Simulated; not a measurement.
A made-up structure of C3H4N (charge -1), singlet:

```csv
atom,x (Å),y (Å),z (Å)
C1,-0.1152,1.8502,-0.9347
C2,-0.1772,0.7174,-0.2001
N3,0.5927,-0.4172,-0.4833
C4,0.4834,-1.4484,0.2500
H5,-0.8309,2.5651,-0.4739
H6,-0.8319,0.5647,0.6906
H7,1.0800,-2.3367,0.0358
H8,1.3184,-0.7235,0.1647
```

It is relaxed with PBE-D4/def2-SVPD and then PBE0-D4/def2-TZVPD. Atoms count as bonded within 1.22 times the sum of their covalent radii (H–H: 0.88 Å). The end point is not checked to be a true minimum.

(1) Does its bonding change? (Judge from chemistry; the calculation decides.)

Results:

(1) By the calculation: Yes. Formed: none; broken: C4–H8.

Where it ends: The first stage lowers the energy by 3.96 eV in 15 steps. It ends as C₃H₄N ([CH][CH][NH][CH]), total charge -1:
```json
{"atom": "C1", "x (Å)": "0.1584", "y (Å)": "1.7778", "z (Å)": "-0.6731"}
{"atom": "C2", "x (Å)": "-0.2817", "y (Å)": "0.6682", "z (Å)": "-0.0678"}
{"atom": "N3", "x (Å)": "0.5443", "y (Å)": "-0.4990", "z (Å)": "-0.1010"}
{"atom": "C4", "x (Å)": "0.3104", "y (Å)": "-1.6677", "z (Å)": "0.4174"}
{"atom": "H5", "x (Å)": "-0.5941", "y (Å)": "2.5783", "z (Å)": "-0.5536"}
{"atom": "H6", "x (Å)": "-1.2047", "y (Å)": "0.4579", "z (Å)": "0.4832"}
{"atom": "H7", "x (Å)": "1.1970", "y (Å)": "-2.2925", "z (Å)": "0.1686"}
{"atom": "H8", "x (Å)": "1.3899", "y (Å)": "-0.2514", "z (Å)": "-0.6245"}
```

Labels in which every atom is bracketed show which atoms are joined, not bond orders.

For scale, one of the runs: PBE0-D4/def2-TZVPD relaxation, 184 basis functions, launched by `dft run in.yaml --threads 2 --pin off --events-out ev --progress --plain --max-ram 4352MiB`. The run took about 27 s on 2 CPU threads of an Arm Neoverse V1 (shared host).
